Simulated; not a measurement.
Nudged elastic band run: C₂H₅NO₂

input.yaml

```yaml
crystal:
  periodic: [false, false, false]
  atoms:
    - { symbol: "N", position_ang: [-0.590198, -0.014008, 1.68557] }
    - { symbol: C, position_ang: [0.021946, 0.122513, 0.588443] }
    - { symbol: O, position_ang: [1.141762, 0.863989, 0.527998] }
    - { symbol: C, position_ang: [-0.270854, -0.497569, -0.758574] }
    - { symbol: O, position_ang: [0.086272, 0.313346, -1.831064] }
    - { symbol: H, position_ang: [-1.42624, -0.58817, 1.581288] }
    - { symbol: H, position_ang: [1.284589, 1.219898, 1.418308] }
    - { symbol: H, position_ang: [-1.348782, -0.71104, -0.823628] }
    - { symbol: H, position_ang: [0.251388, -1.479415, -0.77748] }
    - { symbol: H, position_ang: [0.933216, 0.719255, -1.607862] }
basis:
  gaussian: { orbitals: def2-SVP }
hamiltonian:
  xc: pbe0
  dispersion: d4
neb:
  order_check: false
  images: 5
  f_tol: 0.03
  max_iterations: 60
  final_atoms:
    - { symbol: "N", position_ang: [-0.45330579, -0.0051018, 1.16800394] }
    - { symbol: C, position_ang: [0.5607458, 0.75784082, 1.2516389] }
    - { symbol: O, position_ang: [1.3207482, 1.09298618, 0.22496476] }
    - { symbol: C, position_ang: [-0.57203558, -0.94854158, -1.58013531] }
    - { symbol: O, position_ang: [-0.06725887, 0.09515596, -1.91418556] }
    - { symbol: H, position_ang: [-0.88820536, -0.11968533, 2.08252302] }
    - { symbol: H, position_ang: [0.93674274, 0.72934027, -0.60827487] }
    - { symbol: H, position_ang: [-1.55912847, -1.27539426, -1.99718082] }
    - { symbol: H, position_ang: [-0.12312907, -1.60608825, -0.80447537] }
    - { symbol: H, position_ang: [0.9279254, 1.228287, 2.1801203] }
  initial_path:
    images:
      - { positions_ang: [[-0.590198, -0.014008, 1.68557], [0.021946, 0.122513, 0.588443], [1.141762, 0.863989, 0.527998], [-0.270854, -0.497569, -0.758574], [0.086272, 0.313346, -1.831064], [-1.42624, -0.58817, 1.581288], [1.284589, 1.219898, 1.418308], [-1.348782, -0.71104, -0.823628], [0.251388, -1.479415, -0.77748], [0.933216, 0.719255, -1.607862]] }
      - { positions_ang: [[-0.56759521, 0.01628837, 1.64584766], [0.05571927, 0.12491997, 0.54839418], [1.17874992, 0.84443298, 0.50948603], [-0.21891384, -0.51647094, -0.78394321], [0.16453019, 0.25812891, -1.87610428], [-1.42538938, -0.52732661, 1.52372365], [1.31874068, 1.21203417, 1.40593592], [-1.31022046, -0.6869649, -0.86684238], [0.25372473, -1.49923225, -0.77832554], [0.63375309, 0.72298928, -1.32517303]] }
      - { positions_ang: [[-0.54499242, 0.04658475, 1.60612533], [0.08949254, 0.12732695, 0.50834536], [1.21573784, 0.82487696, 0.49097406], [-0.16697368, -0.53537288, -0.80931242], [0.24278839, 0.20291183, -1.92114456], [-1.42453876, -0.46648321, 1.46615929], [1.35289237, 1.20417034, 1.39356385], [-1.27165892, -0.66288979, -0.91005676], [0.25606146, -1.5190495, -0.77917108], [0.33429018, 0.72672355, -1.04248406]] }
      - { positions_ang: [[-0.52238963, 0.07688112, 1.56640299], [0.12326581, 0.12973392, 0.46829654], [1.25272576, 0.80532094, 0.47246209], [-0.11503352, -0.55427482, -0.83468163], [0.32104658, 0.14769474, -1.96618483], [-1.42368814, -0.40563982, 1.40859494], [1.38704405, 1.19630651, 1.38119177], [-1.23309738, -0.63881469, -0.95327115], [0.25839819, -1.53886675, -0.78001662], [0.03482727, 0.73045783, -0.75979509]] }
      - { positions_ang: [[-0.49936168, 0.04955348, 1.43360331], [0.26909247, 0.33910289, 0.72941066], [1.2753999, 0.90120935, 0.38996298], [-0.26736754, -0.68569707, -1.08316619], [0.19161143, 0.13018181, -1.94885174], [-1.24519388, -0.31032165, 1.63323763], [1.23694362, 1.0406511, 0.71803623], [-1.34177441, -0.85100788, -1.30124104], [0.13122244, -1.56127391, -0.78816954], [0.33252665, 0.89640089, 0.22017671]] }
      - { positions_ang: [[-0.47633373, 0.02222584, 1.30080363], [0.41491914, 0.54847185, 0.99052478], [1.29807405, 0.99709776, 0.30746387], [-0.41970156, -0.81711933, -1.33165075], [0.06217628, 0.11266888, -1.93151865], [-1.06669962, -0.21500349, 1.85788033], [1.08684318, 0.88499568, 0.05488068], [-1.45045144, -1.06320107, -1.64921093], [0.00404668, -1.58368108, -0.79632246], [0.63022602, 1.06234394, 1.20014851]] }
      - { positions_ang: [[-0.45330579, -0.0051018, 1.16800394], [0.5607458, 0.75784082, 1.2516389], [1.3207482, 1.09298618, 0.22496476], [-0.57203558, -0.94854158, -1.58013531], [-0.06725887, 0.09515596, -1.91418556], [-0.88820536, -0.11968533, 2.08252302], [0.93674274, 0.72934027, -0.60827487], [-1.55912847, -1.27539426, -1.99718082], [-0.12312907, -1.60608825, -0.80447537], [0.9279254, 1.228287, 2.1801203]] }
```

Launched with:

```bash
$ dft run input.yaml --threads 2 --pin off --max-ram 3072MiB --backend cpu --events-out ev --progress --plain --runs-dir out
```

Output, in part (warnings, iteration lines):

```
NEB end point (image 0): max|allowed force component| = 1.858e-2 eV/Å (the criterion of neb.relax_end_points is 1.000e-2)
WARN: NEB end point (image 6): max|allowed force component| = 2.433e-1 eV/Å (the criterion of neb.relax_end_points is 1.000e-2). That is over neb.f_tol: it is no minimum, so the barrier can be far off. Relax it first
NEB iter   1: max|band force component| = 4.509e2 eV/Å  barrier→ = 97.1873 eV  barrier← = 96.4944 eV  Δτ_max = 0.2000 Å  (196 SCF iters)
NEB iter   2: max|band force component| = 9.448e1 eV/Å  barrier→ = 39.8596 eV  barrier← = 39.1667 eV  Δτ_max = 0.2000 Å  (183 SCF iters)
NEB iter   3: max|band force component| = 5.573e1 eV/Å  barrier→ = 23.7584 eV  barrier← = 23.0655 eV  Δτ_max = 0.2000 Å  (193 SCF iters)
NEB iter   4: max|band force component| = 2.951e1 eV/Å  barrier→ = 13.3258 eV  barrier← = 12.6329 eV  Δτ_max = 0.2000 Å  (172 SCF iters)
NEB iter   5: max|band force component| = 1.489e1 eV/Å  barrier→ = 8.1167 eV  barrier← = 7.4238 eV  Δτ_max = 0.1978 Å  (172 SCF iters)
NEB iter   6: max|band force component| = 8.195e0 eV/Å  barrier→ = 7.6135 eV  barrier← = 6.9207 eV  Δτ_max = 0.2000 Å  (175 SCF iters)
NEB iter   7: max|band force component| = 1.288e1 eV/Å  barrier→ = 7.2162 eV  barrier← = 6.5233 eV  Δτ_max = 0.1006 Å  (180 SCF iters)
NEB iter   8: max|band force component| = 7.224e0 eV/Å  barrier→ = 5.6596 eV  barrier← = 4.9667 eV  Δτ_max = 0.1007 Å  (160 SCF iters)
NEB iter   9: max|band force component| = 4.584e0 eV/Å  barrier→ = 4.8653 eV  barrier← = 4.1724 eV  Δτ_max = 0.0999 Å  (158 SCF iters)
NEB iter  10: max|band force component| = 3.514e0 eV/Å  barrier→ = 4.6029 eV  barrier← = 3.9100 eV  Δτ_max = 0.1021 Å  (165 SCF iters)
NEB iter  11: max|band force component| = 3.385e0 eV/Å  barrier→ = 4.5919 eV  barrier← = 3.8990 eV  Δτ_max = 0.1009 Å  (163 SCF iters)
NEB iter  12: max|band force component| = 4.672e0 eV/Å  barrier→ = 4.6290 eV  barrier← = 3.9361 eV  Δτ_max = 0.0505 Å  (167 SCF iters)
NEB iter  13: max|band force component| = 4.596e0 eV/Å  barrier→ = 4.5412 eV  barrier← = 3.8483 eV  Δτ_max = 0.0506 Å  (160 SCF iters)
NEB iter  14: max|band force component| = 2.391e0 eV/Å  barrier→ = 4.2551 eV  barrier← = 3.5622 eV  Δτ_max = 0.0503 Å  (161 SCF iters)
NEB iter  15: max|band force component| = 1.575e0 eV/Å  barrier→ = 3.9829 eV  barrier← = 3.2900 eV  Δτ_max = 0.0251 Å  (165 SCF iters)
NEB iter  16: max|band force component| = 1.347e0 eV/Å  barrier→ = 3.9006 eV  barrier← = 3.2077 eV  Δτ_max = 0.0250 Å  (161 SCF iters)
NEB iter  17: max|band force component| = 1.566e0 eV/Å  barrier→ = 3.8269 eV  barrier← = 3.1341 eV  Δτ_max = 0.0253 Å  (163 SCF iters)
NEB iter  18: max|band force component| = 1.740e0 eV/Å  barrier→ = 3.7617 eV  barrier← = 3.0688 eV  Δτ_max = 0.0250 Å  (165 SCF iters)
NEB iter  19: max|band force component| = 1.894e0 eV/Å  barrier→ = 3.7080 eV  barrier← = 3.0151 eV  Δτ_max = 0.0497 Å  (165 SCF iters)
NEB iter  20: max|band force component| = 1.991e0 eV/Å  barrier→ = 3.6187 eV  barrier← = 2.9258 eV  Δτ_max = 0.0500 Å  (160 SCF iters)
NEB iter  21: max|band force component| = 1.902e0 eV/Å  barrier→ = 3.5389 eV  barrier← = 2.8461 eV  Δτ_max = 0.0509 Å  (161 SCF iters)
NEB iter  22: max|band force component| = 1.915e0 eV/Å  barrier→ = 3.4288 eV  barrier← = 2.7360 eV  Δτ_max = 0.0502 Å  (159 SCF iters)
NEB iter  23: max|band force component| = 1.609e0 eV/Å  barrier→ = 3.3343 eV  barrier← = 2.6414 eV  Δτ_max = 0.1040 Å  (160 SCF iters)
NEB iter  24: max|band force component| = 1.142e0 eV/Å  barrier→ = 3.2382 eV  barrier← = 2.5453 eV  Δτ_max = 0.1033 Å  (161 SCF iters)
NEB iter  25: max|band force component| = 1.337e0 eV/Å  barrier→ = 3.1399 eV  barrier← = 2.4470 eV  Δτ_max = 0.0512 Å  (159 SCF iters)
NEB iter  26: max|band force component| = 1.210e0 eV/Å  barrier→ = 3.2575 eV  barrier← = 2.5646 eV  Δτ_max = 0.0513 Å  (164 SCF iters)
NEB iter  27: max|band force component| = 1.370e0 eV/Å  barrier→ = 3.3441 eV  barrier← = 2.6512 eV  Δτ_max = 0.0251 Å  (161 SCF iters)
NEB iter  28: max|band force component| = 9.654e-1 eV/Å  barrier→ = 3.3168 eV  barrier← = 2.6239 eV  Δτ_max = 0.0509 Å  (163 SCF iters)
NEB iter  29: max|band force component| = 6.065e-1 eV/Å  barrier→ = 3.4504 eV  barrier← = 2.7575 eV  Δτ_max = 0.0506 Å  (162 SCF iters)
NEB iter  30: max|band force component| = 6.131e-1 eV/Å  barrier→ = 3.5892 eV  barrier← = 2.8963 eV  Δτ_max = 0.0252 Å  (161 SCF iters)
NEB iter  31: max|band force component| = 1.804e0 eV/Å  barrier→ = 3.6380 eV  barrier← = 2.9451 eV  CI = image 1  Δτ_max = 0.0251 Å  (163 SCF iters)
NEB iter  32: max|band force component| = 1.737e0 eV/Å  barrier→ = 3.6795 eV  barrier← = 2.9866 eV  CI = image 1  Δτ_max = 0.0503 Å  (165 SCF iters)
NEB iter  33: max|band force component| = 1.538e0 eV/Å  barrier→ = 3.6641 eV  barrier← = 2.9712 eV  CI = image 1  Δτ_max = 0.1002 Å  (163 SCF iters)
NEB iter  34: max|band force component| = 1.550e0 eV/Å  barrier→ = 3.6204 eV  barrier← = 2.9275 eV  CI = image 1  Δτ_max = 0.1002 Å  (160 SCF iters)
NEB iter  35: max|band force component| = 1.477e0 eV/Å  barrier→ = 3.5644 eV  barrier← = 2.8716 eV  CI = image 1  Δτ_max = 0.1018 Å  (160 SCF iters)
NEB iter  36: max|band force component| = 1.572e0 eV/Å  barrier→ = 3.5290 eV  barrier← = 2.8361 eV  CI = image 1  Δτ_max = 0.0502 Å  (165 SCF iters)
NEB iter  37: max|band force component| = 1.400e0 eV/Å  barrier→ = 3.5786 eV  barrier← = 2.8857 eV  CI = image 1  Δτ_max = 0.0507 Å  (159 SCF iters)
NEB iter  38: max|band force component| = 1.443e0 eV/Å  barrier→ = 3.5223 eV  barrier← = 2.8294 eV  CI = image 1  Δτ_max = 0.0506 Å  (160 SCF iters)
NEB iter  39: max|band force component| = 1.347e0 eV/Å  barrier→ = 3.4646 eV  barrier← = 2.7717 eV  CI = image 1  Δτ_max = 0.0988 Å  (160 SCF iters)
NEB iter  40: max|band force component| = 9.544e-1 eV/Å  barrier→ = 3.3686 eV  barrier← = 2.6758 eV  CI = image 1  Δτ_max = 0.0999 Å  (160 SCF iters)
NEB iter  41: max|band force component| = 1.497e0 eV/Å  barrier→ = 3.3022 eV  barrier← = 2.6093 eV  CI = image 1  Δτ_max = 0.0506 Å  (157 SCF iters)
NEB iter  42: max|band force component| = 1.745e0 eV/Å  barrier→ = 3.2692 eV  barrier← = 2.5763 eV  CI = image 1  Δτ_max = 0.0250 Å  (160 SCF iters)
NEB iter  43: max|band force component| = 1.718e0 eV/Å  barrier→ = 3.2531 eV  barrier← = 2.5602 eV  CI = image 1  Δτ_max = 0.0251 Å  (163 SCF iters)
NEB iter  44: max|band force component| = 1.713e0 eV/Å  barrier→ = 3.2352 eV  barrier← = 2.5423 eV  CI = image 1  Δτ_max = 0.0502 Å  (160 SCF iters)
NEB iter  45: max|band force component| = 3.035e0 eV/Å  barrier→ = 3.1954 eV  barrier← = 2.5025 eV  CI = image 1  Δτ_max = 0.0250 Å  (157 SCF iters)
NEB iter  46: max|band force component| = 1.514e0 eV/Å  barrier→ = 3.1896 eV  barrier← = 2.4967 eV  CI = image 1  Δτ_max = 0.0504 Å  (163 SCF iters)
NEB iter  47: max|band force component| = 1.537e0 eV/Å  barrier→ = 3.1891 eV  barrier← = 2.4962 eV  CI = image 1  Δτ_max = 0.1027 Å  (160 SCF iters)
NEB iter  48: max|band force component| = 1.676e0 eV/Å  barrier→ = 3.2233 eV  barrier← = 2.5305 eV  CI = image 1  Δτ_max = 0.1031 Å  (158 SCF iters)
NEB iter  49: max|band force component| = 1.877e0 eV/Å  barrier→ = 3.2242 eV  barrier← = 2.5313 eV  CI = image 1  Δτ_max = 0.1014 Å  (161 SCF iters)
NEB iter  50: max|band force component| = 1.199e0 eV/Å  barrier→ = 3.1898 eV  barrier← = 2.4969 eV  CI = image 1  Δτ_max = 0.1013 Å  (158 SCF iters)
NEB iter  51: max|band force component| = 1.336e0 eV/Å  barrier→ = 3.1644 eV  barrier← = 2.4715 eV  CI = image 1  Δτ_max = 0.0501 Å  (160 SCF iters)
NEB iter  52: max|band force component| = 2.222e0 eV/Å  barrier→ = 3.1615 eV  barrier← = 2.4686 eV  CI = image 1  Δτ_max = 0.0251 Å  (161 SCF iters)
NEB iter  53: max|band force component| = 1.066e0 eV/Å  barrier→ = 3.1589 eV  barrier← = 2.4660 eV  CI = image 1  Δτ_max = 0.0502 Å  (165 SCF iters)
NEB iter  54: max|band force component| = 6.941e-1 eV/Å  barrier→ = 3.1558 eV  barrier← = 2.4630 eV  CI = image 1  Δτ_max = 0.0501 Å  (163 SCF iters)
NEB iter  55: max|band force component| = 1.280e0 eV/Å  barrier→ = 3.1534 eV  barrier← = 2.4605 eV  CI = image 1  Δτ_max = 0.0250 Å  (164 SCF iters)
NEB iter  56: max|band force component| = 3.719e-1 eV/Å  barrier→ = 3.1514 eV  barrier← = 2.4585 eV  CI = image 1  Δτ_max = 0.0501 Å  (163 SCF iters)
NEB iter  57: max|band force component| = 9.287e-1 eV/Å  barrier→ = 3.1497 eV  barrier← = 2.4568 eV  CI = image 1  Δτ_max = 0.0251 Å  (161 SCF iters)
NEB iter  58: max|band force component| = 5.299e-1 eV/Å  barrier→ = 3.1473 eV  barrier← = 2.4545 eV  CI = image 1  Δτ_max = 0.0251 Å  (163 SCF iters)
NEB iter  59: max|band force component| = 4.005e-1 eV/Å  barrier→ = 3.1459 eV  barrier← = 2.4530 eV  CI = image 1  Δτ_max = 0.0252 Å  (164 SCF iters)
NEB iter  60: max|band force component| = 1.368e0 eV/Å  barrier→ = 3.1452 eV  barrier← = 2.4523 eV  CI = image 1  Δτ_max = 0.0125 Å  (163 SCF iters)
Error: NEB band did not converge after 60 iterations: max|band force component| = 1.37e0 eV/Å (threshold 3.0e-2); raise `neb.max_iterations` in a new run, which can start from the last band evaluated (`neb.initial_path`, with `crystal.atoms` and `neb.final_atoms` set to its first and last images), …
```

It did not converge within its limit. The band didn't meet its force threshold, so its energies are provisional: the largest band force was still 1.37 eV/Å, and over the last iterations the top stayed at 3.15 eV. Neighbouring images lie up to 2.5 Å apart, so the band is torn or far too coarse. The end points aren't both relaxed to the band's threshold either. The orbitals stay closed-shell, which can raise the energy where a bond breaks towards radicals; this wasn't checked here.

Final band (atoms are numbered from 1 in the order of the input):

| image | path coordinate (Å) | energy (kJ/mol) | C2–C4 (Å) | O5–H10 (Å) | C2–H10 (Å) |
| --- | --- | --- | --- | --- | --- |
| 0 | 0.00 | 0.0 | 1.51 | 0.97 | 2.45 |
| 1 | 2.41 | 303.5 | 1.76 | 1.58 | 2.35 |
| 2 | 4.86 | 239.4 | 3.43 | 1.98 | 3.17 |
| 3 | 7.32 | 250.7 | 3.20 | 3.64 | 2.23 |
| 4 | 9.71 | 255.1 | 4.37 | 4.22 | 2.48 |
| 5 | 12.10 | 117.2 | 3.72 | 5.26 | 1.10 |
| 6 | 14.49 | 66.9 | 3.49 | 4.36 | 1.10 |

The run took 5.1 min on 2 threads of Intel(R) Xeon(R) 6975P-C (Granite Rapids) (shared host), peak memory 0.21 GiB.
